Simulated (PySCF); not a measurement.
Relaxation of singlet CCl₄

Method: PBE in PySCF with C def2-SVP, Cl def2-SVP; no relativity; density-fitted integrals. A (50,194) grid was used.

A hand-made see-saw start, of C2v symmetry, held to at least that symmetry:

```xyz
5
charge 0 multiplicity 1, angstrom
C     0.0000    0.0000   -0.5632
Cl    0.0000    1.7334   -0.4115
Cl    0.0000   -1.7334   -0.4115
Cl    1.3711    0.0000    0.5081
Cl   -1.3711    0.0000    0.5081
```

Task: What forces act on the atoms at the start (eV/Å)?

Result: 
```
atom     Fx     Fy     Fz
  C1   0.00   0.00   6.10
 Cl2   0.00   6.71  -5.80
 Cl3   0.00  -6.71  -5.80
 Cl4   5.99   0.00   2.75
 Cl5  -5.99   0.00   2.75
```

Task: What does it relax to?

Result: It ends at Td with C–Cl 1.789 Å (×4); Cl–C–Cl 109.5° (×6). No frequency check is given, so it may be a saddle point.

Task: How much energy is released, and in how many steps?

Result: 734.3 kJ/mol in 10 steps.

The PySCF run behind this (5 atoms in its input) needed 10 s on 4 threads (processor not recorded).
